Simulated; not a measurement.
`CC(F)(F)Cl` + `N=C(O)Cl` → `C/N=C(/O)Cl` + `FC(F)Cl` at 400 K and 1 bar (substitution at a C–C bond).

Computed with an electronic-structure code on PBE0-D4/def2-TZVP structures; ΔE is electronic, products minus reactants. CBS: MP2 limit from def2 TZ/QZ plus the TZ coupled-cluster correction, frozen cores. Each species was taken in one conformer, which may not be the lowest.

| species | CCSD(T)/CBS energy (Eh) | H − E (kJ/mol) | S (J/(mol·K)) |
| --- | --- | --- | --- |
| `CC(F)(F)Cl` | -737.27590 | 158.4 | 333.1 |
| `N=C(O)Cl` | -628.89533 | 117.9 | 301.0 |
| `C/N=C(/O)Cl` | -668.14725 | 197.6 | 346.1 |
| `FC(F)Cl` | -698.00348 | 80.3 | 298.6 |

H − E and S are ideal-gas, rigid-rotor, harmonic terms from PBE0-D4/def2-TZVP, for one conformer and one mirror image of each species. 1 Eh = 2625.50 kJ/mol, R = 8.31446 J/(mol·K).

Q: By hand: ΔE, ΔH, ΔS and ΔG.

A: ΔE = (-668.14725) + (-698.00348) − (-737.27590) − (-628.89533) = 0.02050 Eh = 53.8 kJ/mol. Δ(H − E) = 197.6 + 80.3 − 158.4 − 117.9 = 1.6, so ΔH = 55.4 kJ/mol. ΔS = 346.1 + 298.6 − 333.1 − 301.0 = 10.6 J/(mol·K). ΔG = 55.4 − 400 × (10.6)/1000 = 51.2 kJ/mol.

Q: By hand: the equilibrium constant, and the temperature at which ΔG would vanish if ΔH and ΔS stayed fixed.

A: log₁₀ K = −ΔG/(RT ln 10) = -6.7. ΔG = 0 at ΔH/ΔS = 5226 K, far beyond where these terms or the molecules hold.

The number of gas molecules stays the same, so ΔS is small and ΔH decides. A doubt of 5 kJ/mol in ΔE shifts log₁₀ K by 0.7 here. Other conformers and mirror images would add mixing entropy, several J/(mol·K) or more a flexible species. These are equilibria of isolated gas molecules and say nothing of rates. Largest T1 diagnostic: 0.013 (customary marks: 0.02 for closed shells, 0.045 for open ones).

Wall-clock times of runs on species here (5 to 9 atoms): PBE0-D4/def2-TZVP relaxation (4 runs), 13 to 40 s each; PBE0-D4/def2-TZVP vibrational analysis (4 runs), 28 s to 3.1 min each. They ran on 2 to 4 threads of various Arm Neoverse and Intel Xeon processors (where recorded). Some hosts were shared, and the program was a development build.
